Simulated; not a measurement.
The input, for the program:

```yaml
crystal:
  periodic: [false, false, false]
  atoms:
    - {symbol: O, position_ang: [-1.080149, -0.029147, 0.000000]}
    - {symbol: H, position_ang: [-1.329459, 0.897428, 0.000000]}
    - {symbol: H, position_ang: [0.127851, -0.029147, 0.000000]}
    - {symbol: C, position_ang: [1.258851, -0.029147, 0.000000]}
    - {symbol: H, position_ang: [1.673319, -0.029147, 0.996161]}
    - {symbol: H, position_ang: [1.673319, -0.029147, -0.996161]}
basis:
  gaussian: {orbitals: cc-pVDZ}
magnetization: {spin_polarized: false, initial_magnetization: 2}
correlation: {method: ccsd, electrons: outside_noble_gas}
accuracy: high
```

```sh
$ dft run in.yaml --threads 1 --pin off --events-out ev --progress --plain --max-ram 2393MiB
```

Output:

```
1019 factors; integrals over basis functions are off by at most 3.3e-9 eV
mean field evaluation 1: about -3123.9919 eV, gradient 2.8e1 eV
mean field evaluation 2: about -3124.0245 eV, gradient 2.8e1 eV
mean field evaluation 4: about -3126.2275 eV, gradient 2.5e0 eV
mean field evaluation 8: about -3126.3487 eV, gradient 1.2e0 eV
mean field evaluation 16: about -3126.3854 eV, gradient 7.2e-9 eV
mean field evaluation 32: about -3125.2151 eV, gradient 9.8e-1 eV
mean field evaluation 64: about -3125.2140 eV, gradient 9.9e-1 eV
mean field evaluation 96: about -3125.2184 eV, gradient 3.9e-4 eV
mean field evaluation 128: about -3121.4063 eV, gradient 3.8e0 eV
mean field -3126.38544814 eV, -114.8925460791 hartree, gradient 2.4e-8 eV, S^2 2.000000; 6 other end points of the search recorded, 0 dependent functions left out
mean field evaluation 160: about -3126.7953 eV, gradient 5.5e-1 eV
determinant -3126.38544814 eV, -114.8925460791 hartree, with singles and doubles -3135.94935866 eV, -115.2440133080 hartree
determinant -3125.21839101 eV, -114.8496575205 hartree, with singles and doubles -3134.23228565 eV, -115.1809120388 hartree
2 core orbitals not correlated: weight in the atoms' cores, before any rotation towards them, 1.000 or more for the frozen orbitals, at most 0.000 for the correlated occupied ones
reference -3126.38544814 eV, -114.8925460791 hartree; 8, 6 occupied and 38, 40 virtual orbitals, 1019 factors
second order -8.45526047 eV of doubles, -0.23801817 eV of singles
cycle   1  -9.56374980 eV  change    1.6e-4 eV  update   1.1e-3
cycle   2  -9.56404043 eV  change   -2.9e-4 eV  update   8.1e-4
cycle   3  -9.56372053 eV  change    3.2e-4 eV  update   3.6e-4
cycle   4  -9.56382528 eV  change   -1.0e-4 eV  update   1.5e-4
cycle   5  -9.56406893 eV  change   -2.4e-4 eV  update   3.7e-5
cycle   6  -9.56412835 eV  change   -5.9e-5 eV  update   1.3e-5
cycle   7  -9.56411476 eV  change    1.4e-5 eV  update   4.1e-6
cycle   8  -9.56411242 eV  change    2.3e-6 eV  update   1.4e-6
cycle   9  -9.56411323 eV  change   -8.1e-7 eV  update   5.9e-7
cycle  10  -9.56411358 eV  change   -3.5e-7 eV  update   1.9e-7
cycle  11  -9.56411374 eV  change   -1.6e-7 eV  update   7.4e-8
cycle  12  -9.56411370 eV  change    4.2e-8 eV  update   3.7e-8
cycle  13  -9.56411370 eV  change    1.2e-9 eV  update   2.0e-8
cycle  14  -9.56411347 eV  change    2.3e-7 eV  update   7.7e-8
cycle  15  -9.56411343 eV  change    3.6e-8 eV  update   2.2e-8
cycle  16  -9.56411342 eV  change    7.8e-9 eV  update   6.9e-9
cycle  17  -9.56411342 eV  change    1.7e-9 eV  update   3.0e-9
cycle  18  -9.56411342 eV  change   7.0e-10 eV  update   1.3e-9
cycle  19  -9.56411342 eV  change   7.8e-10 eV  update  5.8e-10
Total energy: -3135.94956156 eV, -115.2440207645 hartree
```

Ran on 1 thread of Intel Xeon Platinum 8488C, shared host: 6 s wall, 0.22 GiB peak host memory.
